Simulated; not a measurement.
fcc Sr, treated with r²SCAN (PAW).

Settings: plane-wave cutoff 600 eV, 18×18×18 k mesh, Fermi–Dirac smearing of 0.044 eV (chosen automatically), scalar-relativistic PAW data made under PBE.

Computed at the level's own relaxed cell.

Hill averages of the elastic tensor: K = 11.7 GPa, G = 5.2 GPa. Volume 56.772 Å³/atom, mean atomic mass 87.620 u.

**Question.** Work out the density, the sound velocities of a polycrystal and the elastic Debye temperature, and Pugh's ratio at this level.

**Answer.** ρ = 1.66054 × 87.620/56.772 = 2.563 g/cm³. v_l = √[(K + 4G/3)/ρ] = 2.696 km/s and v_t = √(G/ρ) = 1.424 km/s. The mean follows from 3/v_m³ = 1/v_l³ + 2/v_t³: v_m = 1.592 km/s. Θ_D = (ħ/k_B) v_m (6π²/V)^(1/3) = 76.38 K Å s/km × 1.592 × 1.0142 Å⁻¹ = 123 K, counting all atoms of the cell. K/G = 2.25, to be set beside Pugh's rough bound of 1.75 between brittle and ductile metals.

The program is an electronic-structure code.
